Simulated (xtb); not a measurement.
H3N, charge -1, doublet, at the geometry of the source list (a state made from the parent by changing its charge; the spin is typed, not shown lowest). Base run: xtb with GFN2-xTB.

Geometry (Å):
```xyz
4

N      0.0009    -0.0039     0.2759
H     -0.5812    -0.7424    -0.1005
H     -0.3539     0.8761    -0.0785
H      0.9342    -0.1299    -0.0969
```
Charge -1, spin multiplicity 2.
All else is at xtb's defaults.
Base energy -4.21365 Eh.

Variants of this job, named by their change:

```tsv
change	ΔE vs base (kJ/mol)	G_solv (kcal/mol)	SCF cycles
base	0.00	-	8
alpb = dmf	-290.3	-69.58	8
gbsa = thf	-252.6	-60.52	8
etemp = 3000	-0.03	-	8
acc = 1000	0.00	-	5
```

ALPB and GBSA are two models with their own fitted parameters for each solvent, which aren't always the measured dielectric constant.
